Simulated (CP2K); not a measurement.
**[C3H3]+ (SMILES c1c[cH+]1): HSE03-D4/TZVP-MOLOPT-PBE-GTH (core potential, admm exchange DEFAULT, admm type ADMMP, ngrids 4)**

Aim: the vertical electron affinity of [C3H3]+ at HSE03-D4/TZVP-MOLOPT-PBE-GTH (core potential, admm exchange DEFAULT, admm type ADMMP, ngrids 4), from 2 runs. 

The results are computed with CP2K 2026.2.

1 further run of the same task is left out (it didn't finish).

## Step 1: The system as given

[C3H3]+ has 6 atoms, charge +1, and is taken as a singlet. SMILES: `c1c[cH+]1`. The shape is that of a GFN2-xTB optimisation.

Bond lengths: C1–C2 1.378 Å, C1–C3 1.378 Å, C2–C3 1.378 Å, C1–H4 1.073 Å, C2–H5 1.073 Å, C3–H6 1.074 Å. Angles: C1–C2–C3 60.0°, C2–C1–C3 60.0°, C1–C3–C2 60.0°, C1–C2–H5 150.2°, C3–C2–H5 149.8°, C2–C1–H4 149.9°, C3–C1–H4 150.0°, C1–C3–H6 149.9°, C2–C3–H6 150.1°.

## Step 2: Energy and one-electron properties at HSE03-D4/TZVP-MOLOPT-PBE-GTH (core potential, admm exchange DEFAULT, admm type ADMMP, ngrids 4)

qs.inp

```
&GLOBAL
   PROJECT_NAME qs
   RUN_TYPE ENERGY_FORCE
   PRINT_LEVEL MEDIUM
&END

&FORCE_EVAL
   METHOD QS
   &DFT
      BASIS_SET_FILE_NAME BASIS_MOLOPT_UZH
      BASIS_SET_FILE_NAME BASIS_ADMM
      POTENTIAL_FILE_NAME POTENTIAL_UZH
      CHARGE 1
      MULTIPLICITY 1
      &QS
         METHOD GAPW
         EPS_DEFAULT 1.0E-10
      &END
      &MGRID
         CUTOFF 250
         REL_CUTOFF 60
         NGRIDS 4
      &END
      &POISSON
         PERIODIC NONE
         POISSON_SOLVER MULTIPOLE
      &END
      &SCF
         SCF_GUESS ATOMIC
         EPS_SCF 1.0E-06
         MAX_SCF 150
         ADDED_MOS 10
         &DIAGONALIZATION
            ALGORITHM STANDARD
         &END
         &MIXING
            METHOD DIRECT_P_MIXING
            ALPHA 0.4
         &END
      &END
      &XC
         &XC_FUNCTIONAL
            &HYB_GGA_XC_HSE03
            &END
         &END
         &HF
            FRACTION 0.25
            &SCREENING
               EPS_SCHWARZ 1.0E-09
               SCREEN_ON_INITIAL_P F
            &END
            &INTERACTION_POTENTIAL
               POTENTIAL_TYPE SHORTRANGE
               OMEGA 0.106066
            &END
            &MEMORY
               MAX_MEMORY 1050
            &END
         &END
         &VDW_POTENTIAL
            POTENTIAL_TYPE PAIR_POTENTIAL
            &PAIR_POTENTIAL
               TYPE DFTD4
               REFERENCE_FUNCTIONAL HSE03
            &END
         &END
      &END
      &AUXILIARY_DENSITY_MATRIX_METHOD
         ADMM_TYPE ADMMP
         EXCH_CORRECTION_FUNC DEFAULT
      &END
      &LOCALIZE
         METHOD JACOBI
         OPERATOR BERRY
         EPS_LOCALIZATION 1.0E-5
         &PRINT
            &WANNIER_CENTERS
               IONS+CENTERS T
               FILENAME =centres.xyz
            &END
            &WANNIER_SPREADS
               FILENAME =spreads.txt
            &END
         &END
      &END
      &PRINT
         &MOMENTS
            PERIODIC F
            REFERENCE COM
            MAX_MOMENT 1
         &END
         &MO ON
            ENERGIES T
            OCCUPATION_NUMBERS T
            NDIGITS 6
            &EACH
               QS_SCF 0
            &END
            ADD_LAST NUMERIC
         &END
         &LOWDIN ON
         &END
         &HIRSHFELD OFF
         &END
         &E_DENSITY_CUBE
            STRIDE 2 2 2
         &END
         &ELF_CUBE
            STRIDE 2 2 2
         &END
         &V_HARTREE_CUBE
            STRIDE 2 2 2
         &END
      &END
   &END
   &SUBSYS
      &CELL
         ABC [angstrom] 10.1 7.8 9.9
         PERIODIC NONE
      &END
      &COORD
         C     -0.725910    -0.089840    -0.313190
         C      0.609880     0.210450    -0.465460
         C      0.115570    -0.120790     0.777310
         H     -1.705470    -0.208980    -0.735780
         H      1.435560     0.494820    -1.089740
         H      0.270370    -0.285670     1.826850
      &END
      &TOPOLOGY
         &CENTER_COORDINATES
         &END
      &END
      &KIND C
         BASIS_SET ORB TZVP-MOLOPT-PBE-GTH-q4
         BASIS_SET AUX_FIT cFIT3
         POTENTIAL GTH-SCAN-q4
      &END
      &KIND H
         BASIS_SET ORB TZVP-MOLOPT-PBE-GTH-q1
         BASIS_SET AUX_FIT cFIT3
         POTENTIAL GTH-SCAN-q1
      &END
   &END
   &PRINT
      &FORCES ON
      &END
   &END
&END
```

Run with:

```console
OMP_NUM_THREADS=1 cp2k.psmp qs.inp > qs.out
```

Standard output:

```text
CP2K| version string:                                       CP2K version 2026.2
 CP2K| Input file name                                                    qs.inp

 GLOBAL| Basis set file name                                    BASIS_MOLOPT_UZH
 GLOBAL| Potential file name                                       POTENTIAL_UZH
 GLOBAL| Coordinate file name                                      __STD_INPUT__
 GLOBAL| Method name                                                        CP2K
 GLOBAL| Project name                                                         qs
 GLOBAL| Run type                                                   ENERGY_FORCE
 GLOBAL| FFT library                                                       FFTW3
 GLOBAL| Diagonalization library                                       ScaLAPACK
 GLOBAL| Global print level                                               MEDIUM
 GLOBAL| Total number of message passing processes                             1
 GLOBAL| Number of threads for this process                                    1
 GLOBAL| CPU model name                                                  UNKNOWN

 CELL| Volume [angstrom^3]:                                           779.922000
 CELL| Vector a [angstrom]:      10.100     0.000     0.000   |a| =    10.100000
 CELL| Vector b [angstrom]:       0.000     7.800     0.000   |b| =     7.800000
 CELL| Vector c [angstrom]:       0.000     0.000     9.900   |c| =     9.900000
 CELL| Angle (b,c), alpha [degree]:                                    90.000000
 CELL| Angle (a,c), beta  [degree]:                                    90.000000
 CELL| Angle (a,b), gamma [degree]:                                    90.000000
 CELL| Numerically orthorhombic:                                             YES
 CELL| Periodicity                                                          NONE

 GENERATE|  Preliminary Number of Bonds generated:                             0
 GENERATE|  Achieved consistency in connectivity generation.

 PW_GRID| Information for grid number                                          1
 PW_GRID| Cutoff [a.u.]                                                     31.2
 PW_GRID| spherical cutoff:                                                   NO
 PW_GRID|   Bounds   1              0      49                Points:          50
 PW_GRID|   Bounds   2              0      49                Points:          50
 PW_GRID|   Bounds   3              0      49                Points:          50
 PW_GRID| Volume element (a.u.^3)  0.4211E-01     Volume (a.u.^3)      5263.1746
 PW_GRID| Grid span                                                    HALFSPACE

 DFT| Spin restricted Kohn-Sham (RKS) calculation                            RKS
 DFT| Multiplicity                                                             1
 DFT| Number of spin states                                                    1
 DFT| Charge                                                                   1
 DFT| Self-interaction correction (SIC)                                       NO
 DFT| Cutoffs: density                                              1.000000E-10
 DFT|          gradient                                             1.000000E-10
 DFT|          tau                                                  1.000000E-10
 DFT|          cutoff_smoothing_range                               0.000000E+00
 DFT| XC density smoothing                                                  NONE
 DFT| XC derivatives                                                          PW

 FUNCTIONAL| HYB_GGA_XC_HSE03:
 FUNCTIONAL| {scale=1.000, spin-unpolarized}

 vdW POTENTIAL|                                                   Pair Potential
 vdW POTENTIAL|          DFT-D4(Version 4.0)
 vdW POTENTIAL|          see
 vdW POTENTIAL|          E. Caldeweyher et al, PCCP 22: 8499 (2020)
 vdW POTENTIAL|          E. Caldeweyher et al, JCP 150: 154122 (2019)
 vdW POTENTIAL|          E. Caldeweyher et al, JCP 147: 034112 (2017)

 QS| Method:                                                                GAPW
 QS| Density plane wave grid type                        NON-SPHERICAL FULLSPACE
 QS| Number of grid levels:                                                    4
 QS| Density cutoff [a.u.]:                                                125.0
 QS| Multi grid cutoff [a.u.]: 1) grid level                               125.0
 QS|                           2) grid level                                41.7
 QS|                           3) grid level                                13.9
 QS|                           4) grid level                                 4.6
 QS| Grid level progression factor:                                          3.0
 QS| Relative density cutoff [a.u.]:                                        30.0
 QS| Interaction thresholds: eps_pgf_orb:                                1.0E-05
 QS|                         eps_filter_matrix:                          0.0E+00
 QS|                         eps_core_charge:                            1.0E-12
 QS|                         eps_rho_gspace:                             1.0E-10
 QS|                         eps_rho_rspace:                             1.0E-10
 QS|                         eps_gvg_rspace:                             1.0E-05
 QS|                         eps_ppl:                                    1.0E-02
 QS|                         eps_ppnl:                                   1.0E-07
 QS| GAPW|      One center basis from orbital basis primitives
 QS| GAPW|                   eps_fit:                                    1.0E-04
[... 203 lines left out ...]
  Step     Update method      Time    Convergence         Total energy    Change
[... 1 line left out ...]
  Decoupling Energy:                                               0.0993493612
[... 2 lines left out ...]
  Decoupling Energy:                                               0.0938133808
[... 1 line left out ...]
  Decoupling Energy:                                               0.0914561694
[... 1 line left out ...]
  Decoupling Energy:                                               0.0906789471
[... 1 line left out ...]
  Decoupling Energy:                                               0.0904162936
[... 1 line left out ...]
  Decoupling Energy:                                               0.0902933307
[... 1 line left out ...]
  Decoupling Energy:                                               0.0902221393
[... 1 line left out ...]
  Decoupling Energy:                                               0.0901799743
[... 1 line left out ...]
  Decoupling Energy:                                               0.0901556377
[... 1 line left out ...]
  Decoupling Energy:                                               0.0901231265
[... 1 line left out ...]
  Decoupling Energy:                                               0.0901229882
[... 1 line left out ...]
  Decoupling Energy:                                               0.0901237110
[... 1 line left out ...]
  Decoupling Energy:                                               0.0901234149
[... 1 line left out ...]
  Decoupling Energy:                                               0.0901234752
[... 1 line left out ...]
  Decoupling Energy:                                               0.0901234772
[... 1 line left out ...]
  Decoupling Energy:                                               0.0901234723
[... 2 lines left out ...]
  *** SCF run converged in    16 steps ***
[... 10 lines left out ...]
  Core Hamiltonian energy:                                     13.53964518426669
  Hartree energy:                                              36.61592071107979
  Exchange-correlation energy:                                 -4.72622433015812
  Hartree-Fock Exchange energy:                                -1.13051154474960
  Dispersion energy:                                           -0.00149831253393
[... 4 lines left out ...]
  Total energy:                                               -18.57119533861529
[... 10 lines left out ...]
 MO| E(Fermi):           -0.651603 a.u.        -17.731032 eV
 MO| Band gap:            0.332596 a.u.          9.050386 eV

 The electron density is written in Cube    file format to the file:

 qs-ELECTRON_DENSITY-1_0.cube

 Soft electronic charge (R-space) :      -13.8331487766
 Hard electronic charge (R-space) :       -0.1668522382
 Total electronic charge (R-space):      -14.0000010148

 !-----------------------------------------------------------------------------!
                     Mulliken Population Analysis

 #  Atom  Element  Kind  Atomic population                           Net charge
       1     C        1          3.850006                              0.149994
       2     C        1          3.851154                              0.148846
       3     C        1          3.849680                              0.150320
       4     H        2          0.816424                              0.183576
       5     H        2          0.816318                              0.183682
       6     H        2          0.816418                              0.183582
 # Total charge                             14.000000                  1.000000

 !-----------------------------------------------------------------------------!

 LOWDIN POPULATION ANALYSIS

 #  Atom  Element  Kind  Atomic population                           Net charge
       1     C        1          3.566280                              0.433720
       2     C        1          3.566439                              0.433561
       3     C        1          3.565945                              0.434055
       4     H        2          1.100474                             -0.100474
       5     H        2          1.100571                             -0.100571
       6     H        2          1.100291                             -0.100291
 # Total charge                             14.000000                  1.000000

 ELECTRIC/MAGNETIC MOMENTS
  Reference Point [Bohr]              9.79790007      7.17221749      8.65696248
  Charges
    Electronic=    -14.00000000    Core=    15.00000000    Total=     1.00000000
  Dipoles are based on the traditional operator.
  Dipole moment [Debye]
    X= -0.9070662E-04 Y=  0.4171176E-03 Z=  0.6455660E-02  Total=      0.0064698

 LOCALIZE| The spread relative to a set of orbitals is computed
 LOCALIZE| Orbitals to be localized: All orbitals
 LOCALIZE| If fractional occupation, fully occupied MOs are those
           within occupation tolerance of       0.00000001
 LOCALIZE| Spread defined by the Berry phase operator
 LOCALIZE| Optimal unitary transformation generated by Jacobi algorithm

 LOCALIZATION| Spin    1 The first      7 occupied orbitals are localized,
               with energies from    -1.241343 to    -0.651603 [a.u.].

 LOCALIZATION| Computing localization properties for OCCUPIED ORBITALS. Spin:  1
    Spread Functional     sum_in -w_i ln(|z_in|^2)    sum_in w_i(1-|z_in|^2)
                          sum_in w_i(1-|z_in|^2)/n
    Initial Spread (Berry) :                44.6713147405       37.6977270062
                                             5.3853895723
    Localization by iterative Jacobi rotation
    Localization  for spin   1 converged in     70 iterations
    Spread Functional     sum_in -w_i ln(|z_in|^2)    sum_in w_i(1-|z_in|^2)
                          sum_in w_i(1-|z_in|^2)/n
    Total Spread (Berry) :                  17.9965804327       16.8726286748
                                             2.4103755250

 *** WARNING in qs_scf_post_gpw.F:1989 :: ELF not implemented for GAPW ***
 *** calculations!                                                     ***

  Decoupling Energy:                                               0.0901234736

 ENERGY| Total FORCE_EVAL ( QS ) energy [hartree]            -18.571195338615890

 FORCES| Atomic forces [hartree/bohr]
 FORCES|   Atom     x               y               z               |f|
 FORCES|      1  3.11305998E-02  3.93644517E-03  1.34112083E-02   3.41243367E-02
 FORCES|      2 -2.56708046E-02 -9.01561151E-03  2.02110397E-02   3.38933266E-02
 FORCES|      3 -5.06860510E-03  5.07030003E-03 -3.34106234E-02   3.41711641E-02
 FORCES|      4 -1.06311017E-02 -1.39917465E-03 -4.57349058E-03   1.16573938E-02
 FORCES|      5  8.84055529E-03  3.09628168E-03 -6.95588785E-03   1.16673371E-02
 FORCES|      6  1.75203378E-03 -1.68576845E-03  1.12791248E-02   1.15382015E-02
 FORCES| Sum     3.52677384E-04  2.47226100E-06 -3.86289479E-05
 FORCES| Total atomic force                                       3.54795216E-04

 MEMORY| Estimated peak process memory [MiB]                                 474

 -------------------------------------------------------------------------------
 ----                             MULTIGRID INFO                            ----
 -------------------------------------------------------------------------------
 count for grid        1:           8724          cutoff [a.u.]          125.00
 count for grid        2:           2965          cutoff [a.u.]           41.67
 count for grid        3:           1978          cutoff [a.u.]           13.89
 count for grid        4:             60          cutoff [a.u.]            4.63
 total gridlevel count  :          13727

 -------------------------------------------------------------------------------
 -                                                                             -
 -                                T I M I N G                                  -
 -                                                                             -
 -------------------------------------------------------------------------------
 SUBROUTINE                       CALLS  ASD         SELF TIME        TOTAL TIME
                                MAXIMUM       AVERAGE  MAXIMUM  AVERAGE  MAXIMUM
 CP2K                                 1  1.0    0.013    0.013   36.973   36.973
 qs_forces                            1  2.0    0.000    0.000   36.678   36.678
 rebuild_ks_matrix                   17  6.8    0.000    0.000   35.487   35.487
 qs_ks_build_kohn_sham_matrix        17  7.8    0.003    0.003   35.487   35.487
 qs_energies                          1  3.0    0.000    0.000   34.453   34.453
 scf_env_do_scf                       1  4.0    0.000    0.000   34.247   34.247
 scf_env_do_scf_inner_loop           16  5.0    0.001    0.001   34.246   34.246
 qs_ks_update_qs_env                 16  6.0    0.000    0.000   33.270   33.270
 qs_vxc_create                       34  8.8    0.001    0.001   30.102   30.102
 xc_vxc_pw_create                    34  9.8    0.115    0.115   30.101   30.101
 xc_rho_set_and_dset_create          34 10.8    0.078    0.078   26.943   26.943
 xc_functional_eval                 561 10.9    0.002    0.002   26.251   26.251
 libxc_lda_eval                     221 11.9   14.758   14.758   14.761   14.761
 xwpbe_lda_eval                     340 11.9   11.488   11.488   11.488   11.488
 fft_wrap_pw1pw2                    578 11.7    0.008    0.008    7.133    7.133
 -------------------------------------------------------------------------------

 -------------------------------------------------------------------------------
```

Wall time 38 s (1 thread of Arm Neoverse V1, shared host); peak memory 0.46 GiB.

Atomic charges (e):

```
atom  Mulliken  Löwdin
  C1    +0.150  +0.434
  C2    +0.149  +0.434
  C3    +0.150  +0.434
  H4    +0.184  -0.100
  H5    +0.184  -0.101
  H6    +0.184  -0.100
```

[end of part 1 of 2]
